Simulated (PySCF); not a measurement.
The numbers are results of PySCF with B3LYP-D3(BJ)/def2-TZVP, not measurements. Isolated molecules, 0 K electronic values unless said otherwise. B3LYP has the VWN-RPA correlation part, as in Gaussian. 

Reference species (SMILES): `FC(F)F` (neutral, multiplicity 1).

| Quantity | Value |
|---|---|
| dipole moment | 1.60 D |

Changed species: `FC(F)(F)F` (whole molecule; the reference has whole molecule).

Question: What does the change do to the dipole moment?

Answer: the dipole moment falls by 1.60 D, to 0.00 D.
